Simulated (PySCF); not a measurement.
Gas-phase reaction: 5 t-C2H2Cl2 + C4H10 (n-butane) ⇌ 2 CHCl2 + 6 C2H3Cl

Method: PySCF energies plus ideal-gas RRHO corrections (1 bar). † marks an energy on the PBE0/def2-TZVP geometry and frequencies; other levels use their own. MP2 and CCSD(T) freeze the core. 6-31G* has spherical d functions here. Open shells (unrestricted): CHCl2 (multiplicity 2); the rest are closed-shell singlets. B3LYP is the form with VWN-RPA correlation. CHCl2: computed as isolated molecules; such fragments, hydroxides, amides, oligomers or adducts are transient or little studied in the gas. MP2 isn't extrapolated to the basis-set limit. CCSD(T) isn't extrapolated to the basis-set limit.

```json
[
 {"level": "B3LYP/6-31G*", "ΔH°(298 K), kJ": "?"},
 {"level": "BLYP/def2-TZVP†", "ΔH°(298 K), kJ": "?"},
 {"level": "CCSD(T)/def2-SVP†", "ΔH°(298 K), kJ": "447"},
 {"level": "HF/def2-TZVP†", "ΔH°(298 K), kJ": "276"},
 {"level": "M06-2X/def2-TZVP†", "ΔH°(298 K), kJ": "?"},
 {"level": "MP2/def2-SVP†", "ΔH°(298 K), kJ": "489"},
 {"level": "PBE0/def2-SVP†", "ΔH°(298 K), kJ": "?"},
 {"level": "ωB97M-V/def2-TZVP†", "ΔH°(298 K), kJ": "426"}
]
```

### Question
Some entries are withheld; supply them.

### Answer

- B3LYP/6-31G*, ΔH°(298 K), kJ: 415
- BLYP/def2-TZVP†, ΔH°(298 K), kJ: 339
- M06-2X/def2-TZVP†, ΔH°(298 K), kJ: 433
- PBE0/def2-SVP†, ΔH°(298 K), kJ: 452
